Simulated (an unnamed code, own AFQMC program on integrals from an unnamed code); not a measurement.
AFQMC on a folder of integrals that the unnamed code wrote.

```yaml
crystal:
  periodic: [false, false, false]
  atoms:
    - {symbol: Ge, position_ang: [0.000000, 0.094196, 0.312524]}
    - {symbol: O, position_ang: [0.000000, -0.431447, -1.399208]}
    - {symbol: H, position_ang: [0.000000, 1.449880, 1.160610]}
    - {symbol: H, position_ang: [0.000000, -1.389884, -1.473358]}
basis:
  gaussian: {orbitals: cc-pVTZ}
magnetization: {spin_polarized: false}
correlation: {method: ccsd_t, electrons: outside_noble_gas, hamiltonian_folder: ham}
```

```sh
$ dft run in.yaml --threads 1 --pin off --events-out ev --progress --plain --max-ram 24576MiB --backend cuda --devices 0, --max-vram 18GiB
```

afqmc runs on the folder ham with

```
--method phaseless --trial cisd --walkers 1600 --populations 20 --least-time 60 --time-step 0.005 --steps-per-block 50 --equilibration-blocks 28 --max-blocks 4000 --target-error 0.00021 --factor-cut 1e-05 --seed 6676 --release-times 0.24,0.51,0.99,1.62,2.4 --release-step 0.03 --release-every 3 --taylor-order 6
```

Times are imaginary, in 1/Eh. The walk had a cap of 238 s. With eight or more populations the least sampling time is a fifth of least-time, and the error comes from their spread. Filled inner d shells are frozen with the cores.

Output of the walk:

```
orbitals 86  electrons 6 6  factors 573 of 621
reference energy -2151.40054274 Eh
CCSD correlation -0.36634122 Eh in 14 cycles, weight of the determinant in the CISD state 0.8638
energy of the start -2151.766888 Eh
 block  time / (1/Eh)  mean weight  energy / Eh
     1     0.250  0.9998  -2151.764302
     2     0.500  0.9998  -2151.768863
     3     0.750  0.9993  -2151.775911
     4     1.000  1.0003  -2151.776173
     5     1.250  0.9996  -2151.778796
     8     2.000  0.9999  -2151.780503
    17     4.250  0.9993  -2151.783880
    41    10.250  1.0000  -2151.779011
    65    16.250  1.0000  -2151.784703
    89    22.250  0.9994  -2151.781394
   113    28.250  1.0002  -2151.779779
   137    34.250  0.9991  -2151.782149
   161    40.250  0.9998  -2151.783871
   185    46.250  0.9998  -2151.782222
   209    52.250  1.0005  -2151.783582
   233    58.250  1.0002  -2151.782414
   257    64.250  0.9997  -2151.781422
   281    70.250  0.9997  -2151.782003
   289    72.250  1.0004  -2151.778384
   305    76.250  1.0000  -2151.783594
   313    78.250  1.0004  -2151.785569
   329    82.250  1.0004  -2151.782003
   353    88.250  0.9996  -2151.781190
error from the spread of 20 populations
released: time / (1/Eh)  energy / Eh  error  mean overlap
  0.24  -2151.782490  0.000197  0.9971
  0.51  -2151.782641  0.000163  0.9946
  0.99  -2151.782672  0.000126  0.9896
  1.62  -2151.782539  0.000238  0.9806
  2.40  -2151.782946  0.000330  0.9693
energy -2151.782354 +/- 0.000205 Eh
(rows thinned)
```

The run passed its tests (sampling time, drift between the halves within three errors, error under three times the target), which doesn't prove that it has relaxed.

Against this walk (error 5.6 meV) on the same determinant: CCSD(T) 35.9 meV higher, CCSDT(Q) 5.3 meV lower (within the noise). The error is statistical and leaves out the bias of the constraint. Released to 2.40 1/Eh the energy moves by -16 ± 11 meV (both errors), within twice the noise.

Cautions: constraint bias not in the error; no relativity below Rb; no spin-orbit coupling; inner d shell frozen; higher spins were not checked; restricted determinant unstable towards unrestricted (UHF 212 meV lower, ⟨S²⟩ 0.57).

The walk took 120 s on 1 × NVIDIA H100 80GB HBM3 with 2 threads of AMD EPYC 7R13 Processor (Zen 3) (shared host) (the card was shared). The log's last line is the phaseless energy.

CCSDT and higher add their correlation energy to the determinant of the CCSD(T) run, since their own runs factorise the integrals more tightly (a shift of under 2 meV). A walk keeps the symmetry of its determinant, which the program's search chose and which needn't be the lowest solution, so a lower state of the same spin and another symmetry isn't excluded.
